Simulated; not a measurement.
**Co₃P: from a trial structure to a relaxed crystal**

Level of theory: DFT PBE, scalar-relativistic, plane waves, PAW. Cutoff 420 eV, Γ-centred k mesh, Gaussian smearing, collinear spin, first started from parallel moments.

The start puts Co₃P on the BiF3 (D0_3) structure type (Fm-3m, No. 225), with P in place of Bi, Co in place of F, at a guessed volume.

```
CELL_PARAMETERS angstrom
0.00000 2.84655 2.84655
2.84655 0.00000 2.84655
2.84655 2.84655 0.00000
ATOMIC_POSITIONS crystal
Co 0.50000 0.50000 0.50000
Co 0.25000 0.25000 0.25000
Co 0.75000 0.75000 0.75000
P 0.00000 0.00000 0.00000
```

Cell and atoms relax at zero pressure; the relaxation can't lower the symmetry of the start. After a coarse first stage the cell is made exact in the group found at 0.06 Å.

Formation energies are uncorrected and refer to the elements' standard structures at the same level.

(1) What does it relax into?

(2) What are its volume, energy, gap and moment?

## Answers

(1) It keeps Fm-3m (No. 225). The result has the BiF3 (D0_3) structure. Conventional cell: a = 5.561 Å. Co on Wyckoff site b (1 atom of the primitive cell) has 8 Co at 2.41 Å and 6 P at 2.78 Å; Co on Wyckoff site c (2 atoms of the primitive cell) is coordinated by 4 Co at 2.41 Å, 4 P at 2.41 Å and 6 Co at 2.78 Å; P is coordinated by 8 Co at 2.41 Å and 6 Co at 2.78 Å.

```cif
data_structure
_symmetry_space_group_name_H-M 'Fm-3m'
_symmetry_Int_Tables_number 225
_cell_length_a 5.5607
_cell_length_b 5.5607
_cell_length_c 5.5607
_cell_angle_alpha 90.000
_cell_angle_beta 90.000
_cell_angle_gamma 90.000
_cell_volume 171.94
loop_
_atom_site_label
_atom_site_type_symbol
_atom_site_symmetry_multiplicity
_atom_site_Wyckoff_symbol
_atom_site_fract_x
_atom_site_fract_y
_atom_site_fract_z
_atom_site_occupancy
Co1 Co 4 b 0.50000 0.00000 0.00000 1
Co2 Co 8 c 0.25000 0.75000 0.75000 1
P1 P 4 a 0.00000 0.00000 0.00000 1
```

(2) The volume per atom is 10.75 Å³, the density is 8.03 g/cm³ and the energy over the elements is -0.08 eV/atom. The gap on the 14×14×14 mesh is 0 eV (a metal) and the net moment per atom is 1.00 μB. The largest site moment is 1.40 μB.

The final run used a 14×14×14 mesh on its 4-atom cell and 0.10 eV smearing. The k mesh leaves about 4 meV/atom of noise in metals. Symmetry constrained the relaxation, so the result can be a saddle point. The steps took roughly 80 core-seconds in all.

Cost: 3 runs of about 1.3 core-minutes in all, on Intel Xeon Platinum 8259CL (Skylake/Cascade Lake) (shared hosts).